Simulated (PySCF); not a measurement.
Gas-phase reaction: 3 AlH3 + 3 CH3Cl + 2 C4H6 (cyclic) = 3 Al(CH3)2Cl + CH3C(CH3)2CH3

Energies from PySCF, thermal terms from the rigid-rotor harmonic-oscillator model, ideal gas at 1 bar. † marks an energy on the PBE0/def2-TZVP geometry and frequencies; other levels use their own. MP2 and CCSD(T) freeze the core. 6-31G* has spherical d functions here. All species are closed-shell singlets. B3LYP is the form with VWN-RPA correlation. Methyl groups turn as free rotors in Al(CH3)2Cl. AlH3, Al(CH3)2Cl: computed as isolated molecules; such fragments, hydroxides, amides, oligomers or adducts are transient or little studied in the gas. MP2 isn't extrapolated to the basis-set limit; its ΔH°(298 K) is -1403.9 kJ in def2-SVP and -1425.4 kJ in def2-TZVPP. CCSD(T) isn't extrapolated to the basis-set limit. The harmonic model lacks anharmonicity and excited electronic states, which grow with temperature; levels with a mode under 35 cm⁻¹ are left out. Internal rotation in CH3C(CH3)2CH3 is treated as a harmonic vibration of one conformer, which makes the entropy rough.

```csv
level,"ΔE electronic, kJ","ΔH°(298 K), kJ","ΔS°(298 K), J/K","ΔG°(1000 K), kJ"
B3LYP/def2-TZVP†,-1394,-1312,-506,-819
CCSD(T)/def2-SVP†,-1430,-1348,-506,-855
HF/6-31G*,-1359,-1276,-515,-773
M06-2X/def2-TZVP†,-1522,-1440,-506,-947
MP2/def2-SVP†,-1486,-1404,-506,-911
PBE/def2-SVP,-1426,-1344,-507,-850
PBE0/def2-SVP†,-1476,-1394,-506,-901
LDA/def2-TZVP†,-1533,-1451,-506,-958
ωB97M-V/def2-TZVP†,-1471,-1389,-506,-896
```
ΔH° is lowest at LDA/def2-TZVP† and highest at HF/6-31G*. No reference value is set beside these.
